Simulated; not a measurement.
A run for the program: R-CCSD(T)/aug-cc-pVDZ on C4H4 (a complex), monomers drawn apart or pushed together.

Input:
```yaml
crystal:
  periodic: [false, false, false]
  atoms:
    - {symbol: C, position_ang: [0.02740433, -0.06384661, -1.16162393]}
    - {symbol: C, position_ang: [-0.01756274, 0.00859907, 0.03286184]}
    - {symbol: H, position_ang: [0.06687761, -0.12775417, -2.22156615]}
    - {symbol: H, position_ang: [-0.05588855, 0.07136604, 1.09553516]}
    - {symbol: C, position_ang: [-0.35862447, 0.51461405, 4.21032709]}
    - {symbol: C, position_ang: [0.34537471, -0.44997254, 4.12608434]}
    - {symbol: H, position_ang: [-0.98317767, 1.37130439, 4.28901013]}
    - {symbol: H, position_ang: [0.97001679, -1.30697719, 4.05106869]}
basis:
  gaussian:
    orbitals: aug-cc-pVDZ
magnetization: {spin_polarized: false}
correlation: {method: ccsd_t, electrons: outside_noble_gas}
scf: {lower_state_search: off}
```

The head of its log:

```
WARN dft: RAYON_NUM_THREADS=1 ignored (pool sized by the plan → 1); use --threads N
Functional definition: HF
these checks for a lower state are left out or cut short: stability, starts, cluster_reference, orbital_swaps, neighbouring_geometries, increment
integrals: 0.27 GiB planned
1296 factors; integrals over basis functions are off by at most 1.0e-3 eV
mean field: 0.29 GiB planned
mean field evaluation 1: about -4178.2648 eV, gradient 3.2e1 eV
mean field evaluation 2: about -4178.2652 eV, gradient 3.2e1 eV
mean field evaluation 4: about -4181.2501 eV, gradient 2.3e0 eV
mean field evaluation 8: about -4181.2698 eV, gradient 1.2e-2 eV
mean field -4181.26980584 eV, -153.6588311980 hartree, gradient 1.6e-6 eV, S^2 0.000000; 0 other end points of the search recorded, 0 dependent functions left out
4 core orbitals not correlated
reference -4181.26980584 eV, -153.6588311980 hartree; 10, 10 occupied and 114, 114 virtual orbitals, 1296 factors
```

Task: Predict the final total energy.

Result: -154.2409 hartree (reference determinant -153.6588, T1 diagnostic 0.012).
